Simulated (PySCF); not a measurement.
PySCF input file for difluoromethane cation (CH2F2), SMILES FCF (connectivity only; charge and spin as stated), charge +1, multiplicity 2, PBE/def2-TZVPD. Geometry optimised at B3LYP-D3(BJ)/def2-TZVP. The multiplicity is an assumed one; other spin states were not compared.

```python
import numpy as np
from pyscf import gto, scf, dft, lo
from pyscf.data import radii
from pyscf.prop.polarizability import uks as pol

mol = gto.M(
    atom='''
    F    -1.08686388   -0.00000000    0.27247439
    C     0.00000000    0.00000000   -0.40533433
    F     1.08686388   -0.00000000    0.27247439
    H     0.00000000   -0.82443520   -1.23626649
    H     0.00000000    0.82443520   -1.23626649
    ''',
    basis='def2-TZVPD',
    charge=1,
    spin=1,
    max_memory=1600,
    verbose=4,
)
mf = dft.UKS(mol, xc='pbe').density_fit(auxbasis='def2-universal-jkfit')
mf.grids.level = 3
mf.conv_tol = 1e-10
mf.max_cycle = 100
mf.kernel()
fine, coarse = mf.grids, dft.Grids(mol).set(level=1).build(with_non0tab=True)
for _ in range(3):  # follow internal instabilities
    mf.grids = coarse
    mo, _, stable, _ = mf.stability(return_status=True, nroots=4)
    mf.grids = fine
    if stable:
        break
    mf.kernel(mf.make_rdm1(mo, mf.mo_occ))
mf.analyze()

# [left out here: the lines that compute and print the populations, bond orders and multipoles]
```

Output:

```
[...]
spin_pop of  0 F 2px       0.00041
spin_pop of  0 F 2py       0.20980
spin_pop of  0 F 2pz      -0.00111
spin_pop of  0 F 3px       0.00005
spin_pop of  0 F 3py       0.00110
spin_pop of  0 F 3pz       0.00005
spin_pop of  0 F 4px      -0.00001
spin_pop of  0 F 4py      -0.00004
spin_pop of  0 F 4pz       0.00000
spin_pop of  0 F 5px       0.00002
spin_pop of  0 F 5py      -0.00001
spin_pop of  0 F 5pz       0.00002
spin_pop of  0 F 3dxy      0.00009
spin_pop of  0 F 3dyz     -0.00005
spin_pop of  0 F 3dz^2    -0.00000
spin_pop of  0 F 3dxz     -0.00003
spin_pop of  0 F 3dx2-y2   -0.00000
spin_pop of  0 F 4dxy      0.00015
spin_pop of  0 F 4dyz     -0.00001
spin_pop of  0 F 4dz^2     0.00001
spin_pop of  0 F 4dxz     -0.00000
spin_pop of  0 F 4dx2-y2    0.00001
spin_pop of  0 F 5dxy      0.00006
spin_pop of  0 F 5dyz      0.00000
spin_pop of  0 F 5dz^2     0.00001
spin_pop of  0 F 5dxz      0.00001
spin_pop of  0 F 5dx2-y2    0.00001
spin_pop of  0 F 4f-3     -0.00001
spin_pop of  0 F 4f-2     -0.00000
spin_pop of  0 F 4f-1      0.00000
spin_pop of  0 F 4f+0      0.00000
spin_pop of  0 F 4f+1      0.00000
spin_pop of  0 F 4f+2     -0.00001
spin_pop of  0 F 4f+3     -0.00001
spin_pop of  1 C 1s       -0.00000
spin_pop of  1 C 2s       -0.01111
spin_pop of  1 C 3s        0.00020
spin_pop of  1 C 4s        0.00009
spin_pop of  1 C 5s        0.00000
spin_pop of  1 C 6s        0.00000
spin_pop of  1 C 2px      -0.00205
spin_pop of  1 C 2py       0.20139
spin_pop of  1 C 2pz      -0.01829
spin_pop of  1 C 3px      -0.00010
spin_pop of  1 C 3py       0.00193
spin_pop of  1 C 3pz       0.00030
spin_pop of  1 C 4px       0.00004
spin_pop of  1 C 4py       0.00003
spin_pop of  1 C 4pz       0.00003
spin_pop of  1 C 3dxy     -0.00057
spin_pop of  1 C 3dyz      0.00275
spin_pop of  1 C 3dz^2    -0.00047
spin_pop of  1 C 3dxz     -0.00008
spin_pop of  1 C 3dx2-y2    0.00027
spin_pop of  1 C 4dxy      0.00011
spin_pop of  1 C 4dyz      0.00027
spin_pop of  1 C 4dz^2     0.00002
spin_pop of  1 C 4dxz     -0.00000
spin_pop of  1 C 4dx2-y2    0.00000
spin_pop of  1 C 5dxy      0.00007
spin_pop of  1 C 5dyz      0.00020
spin_pop of  1 C 5dz^2     0.00001
spin_pop of  1 C 5dxz      0.00002
spin_pop of  1 C 5dx2-y2    0.00002
spin_pop of  1 C 4f-3     -0.00005
spin_pop of  1 C 4f-2     -0.00002
spin_pop of  1 C 4f-1     -0.00004
spin_pop of  1 C 4f+0     -0.00002
spin_pop of  1 C 4f+1     -0.00000
spin_pop of  1 C 4f+2      0.00029
spin_pop of  1 C 4f+3     -0.00004
spin_pop of  2 F 1s       -0.00000
spin_pop of  2 F 2s        0.00174
spin_pop of  2 F 3s       -0.00001
spin_pop of  2 F 4s       -0.00002
spin_pop of  2 F 5s        0.00002
spin_pop of  2 F 6s        0.00002
spin_pop of  2 F 2px       0.00041
spin_pop of  2 F 2py       0.20980
spin_pop of  2 F 2pz      -0.00111
spin_pop of  2 F 3px       0.00005
spin_pop of  2 F 3py       0.00110
spin_pop of  2 F 3pz       0.00005
spin_pop of  2 F 4px      -0.00001
spin_pop of  2 F 4py      -0.00004
spin_pop of  2 F 4pz       0.00000
spin_pop of  2 F 5px       0.00002
spin_pop of  2 F 5py      -0.00001
spin_pop of  2 F 5pz       0.00002
spin_pop of  2 F 3dxy      0.00009
spin_pop of  2 F 3dyz     -0.00005
spin_pop of  2 F 3dz^2    -0.00000
spin_pop of  2 F 3dxz     -0.00003
spin_pop of  2 F 3dx2-y2   -0.00000
spin_pop of  2 F 4dxy      0.00015
spin_pop of  2 F 4dyz     -0.00001
spin_pop of  2 F 4dz^2     0.00001
spin_pop of  2 F 4dxz     -0.00000
spin_pop of  2 F 4dx2-y2    0.00001
spin_pop of  2 F 5dxy      0.00006
spin_pop of  2 F 5dyz      0.00000
spin_pop of  2 F 5dz^2     0.00001
spin_pop of  2 F 5dxz      0.00001
spin_pop of  2 F 5dx2-y2    0.00001
spin_pop of  2 F 4f-3     -0.00001
spin_pop of  2 F 4f-2     -0.00000
spin_pop of  2 F 4f-1      0.00000
spin_pop of  2 F 4f+0      0.00000
spin_pop of  2 F 4f+1      0.00000
spin_pop of  2 F 4f+2     -0.00001
spin_pop of  2 F 4f+3     -0.00001
spin_pop of  3 H 1s        0.19754
spin_pop of  3 H 2s        0.00133
spin_pop of  3 H 3s        0.00037
spin_pop of  3 H 2px      -0.00006
spin_pop of  3 H 2py       0.00018
spin_pop of  3 H 2pz       0.00039
spin_pop of  3 H 3px       0.00002
spin_pop of  3 H 3py       0.00012
spin_pop of  3 H 3pz       0.00023
spin_pop of  4 H 1s        0.19754
spin_pop of  4 H 2s        0.00133
spin_pop of  4 H 3s        0.00037
spin_pop of  4 H 2px      -0.00006
spin_pop of  4 H 2py       0.00018
spin_pop of  4 H 2pz       0.00039
spin_pop of  4 H 3px       0.00002
spin_pop of  4 H 3py       0.00012
spin_pop of  4 H 3pz       0.00023
 ** Mulliken Spin Density (per atom)  **
spin density of  0 F =      0.21226
spin density of  1 C =      0.17522
spin density of  2 F =      0.21226
spin density of  3 H =      0.20013
spin density of  4 H =      0.20013
 ** Mulliken pop alpha/beta on meta-lowdin orthogonal AOs **
 ** Mulliken pop       alpha | beta **
pop of  0 F 1s        0.99997 | 0.99998
pop of  0 F 2s        0.90837 | 0.90663
pop of  0 F 3s        0.00188 | 0.00190
pop of  0 F 4s        0.00021 | 0.00023
pop of  0 F 5s        0.00020 | 0.00018
pop of  0 F 6s        0.00025 | 0.00023
pop of  0 F 2px       0.81700 | 0.81660
pop of  0 F 2py       0.96723 | 0.75743
pop of  0 F 2pz       0.90024 | 0.90135
pop of  0 F 3px       0.00168 | 0.00163
pop of  0 F 3py       0.00317 | 0.00208
pop of  0 F 3pz       0.00219 | 0.00214
pop of  0 F 4px       0.00015 | 0.00016
pop of  0 F 4py       0.00019 | 0.00024
pop of  0 F 4pz       0.00019 | 0.00018
pop of  0 F 5px       0.00029 | 0.00026
pop of  0 F 5py       0.00005 | 0.00006
pop of  0 F 5pz       0.00026 | 0.00025
pop of  0 F 3dxy      0.00089 | 0.00081
pop of  0 F 3dyz      0.00041 | 0.00046
pop of  0 F 3dz^2     0.00089 | 0.00089
pop of  0 F 3dxz      0.00244 | 0.00247
pop of  0 F 3dx2-y2    0.00173 | 0.00173
pop of  0 F 4dxy      0.00022 | 0.00008
pop of  0 F 4dyz      0.00010 | 0.00011
pop of  0 F 4dz^2     0.00028 | 0.00027
pop of  0 F 4dxz      0.00070 | 0.00070
pop of  0 F 4dx2-y2    0.00049 | 0.00048
pop of  0 F 5dxy      0.00010 | 0.00004
pop of  0 F 5dyz      0.00002 | 0.00001
pop of  0 F 5dz^2     0.00015 | 0.00014
pop of  0 F 5dxz      0.00022 | 0.00020
pop of  0 F 5dx2-y2    0.00012 | 0.00011
pop of  0 F 4f-3      0.00002 | 0.00002
pop of  0 F 4f-2      0.00003 | 0.00003
pop of  0 F 4f-1      0.00000 | 0.00000
pop of  0 F 4f+0      0.00004 | 0.00004
pop of  0 F 4f+1      0.00005 | 0.00005
pop of  0 F 4f+2      0.00009 | 0.00009
pop of  0 F 4f+3      0.00004 | 0.00005
pop of  1 C 1s        0.99993 | 0.99993
pop of  1 C 2s        0.46982 | 0.48092
pop of  1 C 3s        0.00421 | 0.00401
pop of  1 C 4s        0.00122 | 0.00113
pop of  1 C 5s        0.00019 | 0.00019
pop of  1 C 6s        0.00003 | 0.00003
pop of  1 C 2px       0.32961 | 0.33166
pop of  1 C 2py       0.58814 | 0.38675
pop of  1 C 2pz       0.44350 | 0.46179
pop of  1 C 3px       0.00570 | 0.00579
pop of  1 C 3py       0.00481 | 0.00287
pop of  1 C 3pz       0.00516 | 0.00486
pop of  1 C 4px       0.00135 | 0.00132
pop of  1 C 4py       0.00063 | 0.00060
pop of  1 C 4pz       0.00103 | 0.00100
pop of  1 C 3dxy      0.00209 | 0.00266
pop of  1 C 3dyz      0.00282 | 0.00007
pop of  1 C 3dz^2     0.00177 | 0.00224
pop of  1 C 3dxz      0.00167 | 0.00175
pop of  1 C 3dx2-y2    0.00179 | 0.00152
pop of  1 C 4dxy      0.00030 | 0.00019
pop of  1 C 4dyz      0.00042 | 0.00015
pop of  1 C 4dz^2     0.00036 | 0.00034
pop of  1 C 4dxz      0.00013 | 0.00013
pop of  1 C 4dx2-y2    0.00028 | 0.00028
pop of  1 C 5dxy      0.00039 | 0.00032
pop of  1 C 5dyz      0.00020 | 0.00000
pop of  1 C 5dz^2     0.00033 | 0.00032
pop of  1 C 5dxz      0.00023 | 0.00021
pop of  1 C 5dx2-y2    0.00019 | 0.00017
pop of  1 C 4f-3      0.00009 | 0.00014
pop of  1 C 4f-2      0.00007 | 0.00008
pop of  1 C 4f-1      0.00013 | 0.00017
pop of  1 C 4f+0      0.00004 | 0.00005
pop of  1 C 4f+1      0.00016 | 0.00016
pop of  1 C 4f+2      0.00123 | 0.00094
pop of  1 C 4f+3      0.00018 | 0.00022
pop of  2 F 1s        0.99997 | 0.99998
pop of  2 F 2s        0.90837 | 0.90663
pop of  2 F 3s        0.00188 | 0.00190
pop of  2 F 4s        0.00021 | 0.00023
pop of  2 F 5s        0.00020 | 0.00018
pop of  2 F 6s        0.00025 | 0.00023
pop of  2 F 2px       0.81700 | 0.81660
pop of  2 F 2py       0.96723 | 0.75743
pop of  2 F 2pz       0.90024 | 0.90135
pop of  2 F 3px       0.00168 | 0.00163
pop of  2 F 3py       0.00317 | 0.00208
pop of  2 F 3pz       0.00219 | 0.00214
pop of  2 F 4px       0.00015 | 0.00016
pop of  2 F 4py       0.00019 | 0.00024
pop of  2 F 4pz       0.00019 | 0.00018
pop of  2 F 5px       0.00029 | 0.00026
pop of  2 F 5py       0.00005 | 0.00006
pop of  2 F 5pz       0.00026 | 0.00025
pop of  2 F 3dxy      0.00089 | 0.00081
pop of  2 F 3dyz      0.00041 | 0.00046
pop of  2 F 3dz^2     0.00089 | 0.00089
pop of  2 F 3dxz      0.00244 | 0.00247
pop of  2 F 3dx2-y2    0.00173 | 0.00173
pop of  2 F 4dxy      0.00022 | 0.00008
pop of  2 F 4dyz      0.00010 | 0.00011
pop of  2 F 4dz^2     0.00028 | 0.00027
pop of  2 F 4dxz      0.00070 | 0.00070
pop of  2 F 4dx2-y2    0.00049 | 0.00048
pop of  2 F 5dxy      0.00010 | 0.00004
pop of  2 F 5dyz      0.00002 | 0.00001
pop of  2 F 5dz^2     0.00015 | 0.00014
pop of  2 F 5dxz      0.00022 | 0.00020
pop of  2 F 5dx2-y2    0.00012 | 0.00011
pop of  2 F 4f-3      0.00002 | 0.00002
pop of  2 F 4f-2      0.00003 | 0.00003
pop of  2 F 4f-1      0.00000 | 0.00000
pop of  2 F 4f+0      0.00004 | 0.00004
pop of  2 F 4f+1      0.00005 | 0.00005
pop of  2 F 4f+2      0.00009 | 0.00009
pop of  2 F 4f+3      0.00004 | 0.00005
pop of  3 H 1s        0.44102 | 0.24348
pop of  3 H 2s        0.00482 | 0.00348
pop of  3 H 3s        0.00216 | 0.00178
pop of  3 H 2px       0.00060 | 0.00065
pop of  3 H 2py       0.00072 | 0.00054
pop of  3 H 2pz       0.00090 | 0.00051
pop of  3 H 3px       0.00071 | 0.00068
pop of  3 H 3py       0.00052 | 0.00041
pop of  3 H 3pz       0.00090 | 0.00066
pop of  4 H 1s        0.44102 | 0.24348
pop of  4 H 2s        0.00482 | 0.00348
pop of  4 H 3s        0.00216 | 0.00178
pop of  4 H 2px       0.00060 | 0.00065
pop of  4 H 2py       0.00072 | 0.00054
pop of  4 H 2pz       0.00090 | 0.00051
pop of  4 H 3px       0.00071 | 0.00068
pop of  4 H 3py       0.00052 | 0.00041
pop of  4 H 3pz       0.00090 | 0.00066
In total            13.00000 | 12.00000
 [note: PySCF takes these on meta-Lowdin orbitals]
 ** Mulliken atomic charges   ( Nelec_alpha | Nelec_beta ) **
charge of  0F =     -0.01287  (     4.61256      4.40031 )
charge of  1C =      0.43481  (     2.87021      2.69499 )
charge of  2F =     -0.01287  (     4.61256      4.40031 )
charge of  3H =      0.29546  (     0.45233      0.25220 )
charge of  4H =      0.29546  (     0.45233      0.25220 )

WARN: System has nonzero charge 1; the dipole moment is origin-dependent.
Location of origin: [0. 0. 0.]

Dipole moment(X, Y, Z, Debye):  0.00000, -0.00000, -3.42907
Mulliken charges [0.047  0.3513 0.047  0.2773 0.2773] spin [0.2012 0.205  0.2012 0.1963 0.1963]
lowdin charges [ 0.3202 -0.2061  0.3202  0.2828  0.2828] spin [0.2126 0.2889 0.2126 0.1429 0.1429]
meta_lowdin charges [-0.0129  0.4348 -0.0129  0.2955  0.2955] spin [0.2123 0.1752 0.2123 0.2001 0.2001]
bond order F1-C2: Mayer 1.228, Wiberg (Lowdin) 2.239
bond order F1-F3: Mayer 0.102, Wiberg (Lowdin) 0.447
bond order C2-F3: Mayer 1.228, Wiberg (Lowdin) 2.239
bond order F1-H4: Mayer 0.065, Wiberg (Lowdin) 0.167
bond order C2-H4: Mayer 0.767, Wiberg (Lowdin) 0.617
bond order F3-H4: Mayer 0.065, Wiberg (Lowdin) 0.167
bond order F1-H5: Mayer 0.065, Wiberg (Lowdin) 0.167
bond order C2-H5: Mayer 0.767, Wiberg (Lowdin) 0.617
bond order F3-H5: Mayer 0.065, Wiberg (Lowdin) 0.167
bond order H4-H5: Mayer 0.035, Wiberg (Lowdin) 0.111
dipole / D [ 0.     -0.     -3.4291] traceless quadrupole (Buckingham) / D A [[-2.5881 -0.      0.    ]
 [-0.     -0.3147  0.    ]
 [ 0.      0.      2.9028]]
ESP charges [0.0872 0.2893 0.0872 0.2681 0.2681]
Isotropic polarizability 17.1947737312
Polarizability anisotropy 5.24385808564
```

Self-consistency was reached.

Cost: about 2.3 core-minutes (a rough figure).
